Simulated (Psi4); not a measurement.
# PH2 (SMILES [PH2]) at UB3LYP/cc-pwCVQZ (density fitting, sweep point 8)

What is the vertical ionisation energy of PH2 at UB3LYP/cc-pwCVQZ (density fitting, sweep point 8)? 

The results are computed with Psi4 1.11.

## Step 1: The molecule

PH2: 3 atoms, total charge 0, spin state doublet. SMILES: `[PH2]`. The coordinates come from a GFN2-xTB relaxation.

Bond lengths: P1–H2 1.392 Å, P1–H3 1.392 Å. Angles: H2–P1–H3 91.4°.

## Step 2: The energy at UB3LYP/cc-pwCVQZ (density fitting, sweep point 8)

File input.inp:

```
memory 1600 mb

molecule molecule1 {
  0 2
  P      0.514470    -0.302750     0.252680
  H      0.111510     1.027360     0.172420
  H     -0.625980    -0.724620    -0.425100
  units angstrom
  symmetry c1
}

set globals {
  basis                cc-pwCVQZ
  reference            uks
  puream               true
  scf_type             df
  dft_radial_points    99
  dft_spherical_points 590
  maxiter              150
}

e_tot, wfn = energy('b3lyp', return_wfn=True)
```

The run is started by

```bash
psi4 input.inp input.out -n 1
```

input.out:

```text
[...]
  Running in c1 symmetry.
[...]
  Nuclear repulsion =   11.669271134122123
[...]
  Multiplicity = 2
[...]
  Nalpha       = 9
  Nbeta        = 8
[...]
    Number of basis functions: 169
[...]
   @DF-UKS iter   1:  -342.50351193098373   -2.75758e-01   2.47830e-03 ADIIS/DIIS
[...]
   @DF-UKS iter   7:  -342.54936367295903   -6.41325e-08   2.31790e-07 DIIS
[...]
   @S^2 Observed:                7.551360303E-01
[...]
    Orbital Energies [Eh]
    ---------------------
    Alpha Occupied:
       1A    -77.063794     2A     -6.557846     3A     -4.724377
       4A     -4.717059     5A     -4.714169     6A     -0.644494
       7A     -0.395434     8A     -0.315081     9A     -0.252300
    Alpha Virtual:
      10A      0.016593    11A      0.023969    12A      0.124627
      13A      0.130223    14A      0.165304    15A      0.170432
      16A      0.184050    17A      0.184643    18A      0.190078
      19A      0.254449    20A      0.301878    21A      0.410789
      22A      0.459542    23A      0.602564    24A      0.636790
      25A      0.645226    26A      0.659593    27A      0.693338
[...]
  @DF-UKS Final Energy:  -342.54936367295903
   => Energetics <=
    Nuclear Repulsion Energy =             11.6692711341221234
    One-Electron Energy =                -496.2426160728124387
    Two-Electron Energy =                 161.3402692782377130
    DFT Exchange-Correlation Energy =     -19.3162880125064689
    Empirical Dispersion Energy =           0.0000000000000000
    VV10 Nonlocal Energy =                  0.0000000000000000
    Total Energy =                       -342.5493636729590321
[...]
 Multipole Moments:
 ------------------------------------------------------------------------------------
     Multipole            Electronic (a.u.)      Nuclear  (a.u.)        Total (a.u.)
 ------------------------------------------------------------------------------------
 L = 1.  Multiply by 2.5417464519 to convert [e a0] to [Debye]
 Dipole X            :          1.3586594           -1.5599025           -0.2012431
 Dipole Y            :         -0.7217069            0.8286003            0.1068934
 Dipole Z            :          0.0000000            0.0000000            0.0000000
 Magnitude           :                                                    0.2278706
[...]
```

Wall time 19 s (1 thread of Intel Xeon Platinum 8259CL at 2.50GHz (Skylake/Cascade Lake), shared host); peak memory 1 GiB.

## Step 3: The singlet cation, same level

File calc.in:

```
memory 1600 MB

molecule geom {
  1 1
  P      0.514470    -0.302750     0.252680
  H      0.111510     1.027360     0.172420
  H     -0.625980    -0.724620    -0.425100
  symmetry c1
}

set globals {
  basis cc-pwCVQZ
  puream true
  scf_type df
  dft_radial_points 99
  dft_spherical_points 590
}

energy("b3lyp")
```

The run is started by

```bash
psi4 -i calc.in -o calc.out -n 1
```

calc.out:

```text
[...]
  Running in c1 symmetry.
[...]
  Nuclear repulsion =   11.669271134122123
[...]
  Multiplicity = 1
[...]
  Nalpha       = 8
  Nbeta        = 8
[...]
    Number of basis functions: 169
[...]
   @DF-RKS iter   1:  -342.17452736643611    5.32264e-02   1.77299e-03 ADIIS/DIIS
[...]
   @DF-RKS iter   5:  -342.18466424182668   -6.85868e-07   7.75367e-07 DIIS
[...]
    Orbital Energies [Eh]
    ---------------------
    Doubly Occupied:
       1A    -77.446171     2A     -6.933133     3A     -5.102282
       4A     -5.089619     5A     -5.086593     6A     -0.954626
       7A     -0.697909     8A     -0.618002
[...]
  @DF-RKS Final Energy:  -342.18466424182668
   => Energetics <=
    Nuclear Repulsion Energy =             11.6692711341221234
    One-Electron Energy =                -490.2620298188422794
    Two-Electron Energy =                 155.4884200308225388
    DFT Exchange-Correlation Energy =     -19.0803255879290887
    Empirical Dispersion Energy =           0.0000000000000000
    VV10 Nonlocal Energy =                  0.0000000000000000
    Total Energy =                       -342.1846642418266811
[...]
 Multipole Moments:
 ------------------------------------------------------------------------------------
     Multipole            Electronic (a.u.)      Nuclear  (a.u.)        Total (a.u.)
 ------------------------------------------------------------------------------------
 L = 1.  Multiply by 2.5417464519 to convert [e a0] to [Debye]
 Dipole X            :          1.1900999           -1.5599025           -0.3698026
 Dipole Y            :         -0.6321671            0.8286003            0.1964332
 Dipole Z            :          0.0000000            0.0000000            0.0000000
 Magnitude           :                                                    0.4187361
[...]
```

Wall time 10 s (1 thread of Intel Xeon Platinum 8259CL at 2.50GHz (Skylake/Cascade Lake), shared host); peak memory 1 GiB.

## Step 4: Results

Level: UB3LYP/cc-pwCVQZ (density fitting, sweep point 8).

| quantity | value |
| --- | --- |
| doublet PH2: total energy | -342.54936 Eh |
| doublet PH2: dipole moment | 0.58 D |
| doublet PH2: HOMO energy (highest over α and β) | -6.87 eV |
| doublet PH2: LUMO energy (lowest over α and β) | -3.50 eV |
| doublet PH2: ⟨S²⟩ | 0.755 |
| singlet cation: total energy | -342.18466 Eh |
| singlet cation: HOMO energy | -16.82 eV |
| singlet cation: LUMO energy | -12.95 eV |
| singlet cation: HOMO–LUMO gap | 3.87 eV |
| vertical ionisation energy (to the singlet cation) | 9.924 eV |

In words: Removing an electron at fixed nuclei costs 9.92 eV (229 kcal/mol). Only the singlet of the ionised species was computed; a triplet could lie lower.
